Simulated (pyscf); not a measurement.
F–BH–Cl (SMILES FBCl) → B–Cl (SMILES [B]Cl) [singlet] + HF (SMILES F) (1,1-elimination; singlet surface; B–F, B–H broken, F–H formed). Single points on ωB97X-D3(BJ)/def2-SVP structures (PySCF, gas phase). MP2 and CC: frozen core, UHF for open shells. ΔMP2 is the change of the MP2 total energy from the triple- to the quadruple-zeta basis. Energies in eV from the reactant's lowest minimum found.

| level | barrier | reaction energy |
|---|---|---|
| PBE/def2-TZVP | 4.41 | +4.42 |
| r²SCAN/def2-TZVP | 4.67 | +4.58 |
| B3LYP-D3(BJ)/def2-TZVP | 4.74 | +4.43 |
| M06-2X/def2-TZVP | ? | +4.44 |
| HF/def2-TZVP | 5.53 | +4.27 |
| CCSD/def2-TZVPP | 4.92 | +4.11 |
| CCSD(T)/def2-TZVPP + ΔMP2(QZVPP) | ? | ? |

**Question.** Fill in the missing entries.

**Answer.** 
- M06-2X/def2-TZVP, barrier: 4.95
- CCSD(T)/def2-TZVPP + ΔMP2(QZVPP), barrier: 4.76
- CCSD(T)/def2-TZVPP + ΔMP2(QZVPP), reaction energy: +4.10

Of the functionals in the table, B3LYP-D3(BJ) is closest to CCSD(T)/def2-TZVPP + ΔMP2(QZVPP) in the barrier (0.02 eV apart) and PBE least close (0.35 eV); that level has limits of its own. On the product side the descent ends in a bound adduct, 0.35 eV under the separated species and 0.75 eV under the saddle at ωB97X-D3(BJ)/def2-TZVP. At PBE the saddle and the separated products lie within about 0.01 eV of each other, too close to order on structures from another functional. This is the saddle that the search found; another between the same sides may lie lower. The CCSD(T) − MP2 part came from the unnamed code, without density fitting, on the same reference.
